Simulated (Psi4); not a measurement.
# SiH2F (SMILES F[SiH2]): UM06-L/def2-TZVP (sweep point 5)

Aim: the vertical electron affinity of SiH2F at UM06-L/def2-TZVP (sweep point 5), from 2 runs. 

The calculation is run with Psi4 1.11.

4 further runs of the same task are left out: 4 set aside as unsound or not needed.

## Step 1: The structure to begin with

SiH2F has 4 atoms, charge 0, and is taken as a doublet. As SMILES, `F[SiH2]`. The shape is that of a GFN2-xTB optimisation.

Bond lengths: F1–Si2 1.621 Å, Si2–H3 1.448 Å, Si2–H4 1.448 Å. Angles: F1–Si2–H3 104.7°, F1–Si2–H4 104.7°, H3–Si2–H4 120.2°.

## Step 2: The energy at UM06-L/def2-TZVP (sweep point 5)

fh2si.dat reads:

```
memory 1.6 GB

molecule {
  0 2
  F      1.205590     0.647540    -0.425510
  Si    -0.122150    -0.264920    -0.246870
  H     -1.219930     0.678520    -0.261640
  H      0.136490    -1.061140     0.934020
  symmetry c1
}

set basis def2-TZVP
set reference uks
set puream true
set scf_type pk
set dft_radial_points 75
set dft_spherical_points 302
set maxiter 150

energy('m06-l')
```

On the command line:

```
psi4 -n 1 fh2si.dat fh2si.out
```

fh2si.out:

```text
[...]
  Running in c1 symmetry.
[...]
  Nuclear repulsion =   55.499457272815420
[...]
  Multiplicity = 2
[...]
  Nalpha       = 13
  Nbeta        = 12
[...]
    Number of basis functions: 80
[...]
   @UKS iter   1:  -390.49391198955607   -3.37512e-01   6.01689e-03 ADIIS/DIIS
[...]
   @UKS iter   9:  -390.56406440404055   -1.52571e-08   3.48197e-07 DIIS
[...]
   @S^2 Observed:                7.525441268E-01
[...]
    Orbital Energies [Eh]
    ---------------------
    Alpha Occupied:
       1A    -65.860507     2A    -24.485430     3A     -5.275135
       4A     -3.586981     5A     -3.586362     6A     -3.581739
       7A     -1.161101     8A     -0.523887     9A     -0.415047
      10A     -0.405518    11A     -0.391344    12A     -0.331422
      13A     -0.196358
    Alpha Virtual:
      14A     -0.017574    15A      0.043968    16A      0.058078
      17A      0.155003    18A      0.176283    19A      0.199391
      20A      0.217905    21A      0.221379    22A      0.237907
      23A      0.303453    24A      0.306594    25A      0.398154
[...]
  @UKS Final Energy:  -390.56406440404055
   => Energetics <=
    Nuclear Repulsion Energy =             55.4994572728154196
    One-Electron Energy =                -652.3607422831114491
    Two-Electron Energy =                 238.4729554492017769
    DFT Exchange-Correlation Energy =     -32.1757348429463406
    Empirical Dispersion Energy =           0.0000000000000000
    VV10 Nonlocal Energy =                  0.0000000000000000
    Total Energy =                       -390.5640644040405505
[...]
 Multipole Moments:
 ------------------------------------------------------------------------------------
     Multipole            Electronic (a.u.)      Nuclear  (a.u.)        Total (a.u.)
 ------------------------------------------------------------------------------------
 L = 1.  Multiply by 2.5417464519 to convert [e a0] to [Debye]
 Dipole X            :          2.0557886           -2.5136279           -0.4578393
 Dipole Y            :          0.7870783           -1.0629984           -0.2759201
 Dipole Z            :         -1.1869430            1.3048982            0.1179552
 Magnitude           :                                                    0.5474141
[...]
```

Wall time 6 s (1 thread of AMD EPYC 9R45 (Zen 5), shared host); peak memory 0.72 GiB.

## Step 3: The singlet anion at the same level

job.in reads:

```
memory 1.6 GB

molecule m {
  -1 1
  F      1.205590     0.647540    -0.425510
  Si    -0.122150    -0.264920    -0.246870
  H     -1.219930     0.678520    -0.261640
  H      0.136490    -1.061140     0.934020
  symmetry c1
}

set {
  basis def2-TZVP
  reference rks
  puream true
  scf_type pk
  dft_radial_points 75
  dft_spherical_points 302
}

e_tot = energy("m06-l")
```

On the command line:

```
psi4 job.in job.out -n 1
```

job.out:

```text
[...]
  Running in c1 symmetry.
[...]
  Nuclear repulsion =   55.499457272815420
[...]
  Multiplicity = 1
[...]
  Nalpha       = 13
  Nbeta        = 13
[...]
    Number of basis functions: 80
[...]
   @RKS iter   1:  -390.42079495094697   -2.64395e-01   7.40864e-03 DIIS/ADIIS
[...]
   @RKS iter   9:  -390.57878606585518   -1.00220e-08   1.48086e-07 DIIS
[...]
    Orbital Energies [Eh]
    ---------------------
    Doubly Occupied:
       1A    -65.569955     2A    -24.243630     3A     -4.987919
       4A     -3.300300     5A     -3.295794     6A     -3.293412
       7A     -0.924926     8A     -0.272134     9A     -0.174019
      10A     -0.171033    11A     -0.152019    12A     -0.091519
      13A      0.091312
[...]
  @RKS Final Energy:  -390.57878606585518
   => Energetics <=
    Nuclear Repulsion Energy =             55.4994572728154196
    One-Electron Energy =                -658.8096147891475312
    Two-Electron Energy =                 245.1191224393753600
    DFT Exchange-Correlation Energy =     -32.3877509888984463
    Empirical Dispersion Energy =           0.0000000000000000
    VV10 Nonlocal Energy =                  0.0000000000000000
    Total Energy =                       -390.5787860658551836
[...]
 Multipole Moments:
 ------------------------------------------------------------------------------------
     Multipole            Electronic (a.u.)      Nuclear  (a.u.)        Total (a.u.)
 ------------------------------------------------------------------------------------
 L = 1.  Multiply by 2.5417464519 to convert [e a0] to [Debye]
 Dipole X            :          3.1300199           -2.5136279            0.6163920
 Dipole Y            :          1.7893404           -1.0629984            0.7263420
 Dipole Z            :         -0.9473179            1.3048982            0.3575803
 Magnitude           :                                                    1.0175340
[...]
```

It took 4.2 s on 1 thread of AMD EPYC 9R45 (Zen 5), shared host; peak memory 0.72 GiB.

## Step 4: Summary of results

Level: UM06-L/def2-TZVP (sweep point 5).

| quantity | value |
| --- | --- |
| doublet SiH2F: total energy | -390.56406 Eh |
| doublet SiH2F: dipole moment | 1.39 D |
| doublet SiH2F: HOMO energy (highest over α and β) | -5.34 eV |
| doublet SiH2F: LUMO energy (lowest over α and β) | -3.31 eV |
| doublet SiH2F: ⟨S²⟩ | 0.753 |
| singlet anion: total energy | -390.57879 Eh |
| singlet anion: HOMO energy | 2.48 eV |
| singlet anion: LUMO energy | 5.65 eV |
| singlet anion: HOMO–LUMO gap (to an unbound level, set by the basis) | 3.16 eV |
| vertical electron affinity (to the singlet anion) | 0.401 eV |

At fixed nuclei the extra electron is bound by 0.40 eV (38.7 kJ/mol). The basis has no diffuse functions, so the error can be as large as this value. The HOMO (singlet anion) lies at positive energy, 2.48 eV, as semi-local functionals often give for anions; only total energies tell whether the electron is bound.
